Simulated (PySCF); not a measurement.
Gas-phase reaction: CH3SiF3 + 4 CH4 → (CH3)2SiH2 + 2 H + 3 CH3F

Energies from PySCF (xtb for GFN2), thermal terms from the rigid-rotor harmonic-oscillator model, ideal gas at 1 bar. † marks an energy on the PBE0/def2-TZVP geometry and frequencies; other levels use their own. MP2 freezes the core. 6-31G* has spherical d functions here. Open shells (unrestricted): H (multiplicity 2); the rest are closed-shell singlets. GFN2 has no spin-polarisation term. B3LYP is the form with VWN-RPA correlation. MP2 isn't extrapolated to the basis-set limit.

```json
[
 {"level": "B3LYP/def2-TZVP†", "ΔH°(298 K), kJ": "1192"},
 {"level": "GFN2-xTB", "ΔH°(298 K), kJ": "(withheld)"},
 {"level": "HF/6-31G*", "ΔH°(298 K), kJ": "(withheld)"},
 {"level": "M06-2X/def2-TZVP†", "ΔH°(298 K), kJ": "(withheld)"},
 {"level": "MP2/def2-SVP†", "ΔH°(298 K), kJ": "1135"},
 {"level": "PBE/def2-TZVP†", "ΔH°(298 K), kJ": "1141"},
 {"level": "PBE0/def2-QZVP†", "ΔH°(298 K), kJ": "(withheld)"},
 {"level": "LDA/def2-TZVP†", "ΔH°(298 K), kJ": "1189"}
]
```

Some entries are withheld; supply them.


- GFN2-xTB, ΔH°(298 K), kJ: 1089
- HF/6-31G*, ΔH°(298 K), kJ: 1096
- M06-2X/def2-TZVP†, ΔH°(298 K), kJ: 1195
- PBE0/def2-QZVP†, ΔH°(298 K), kJ: 1162
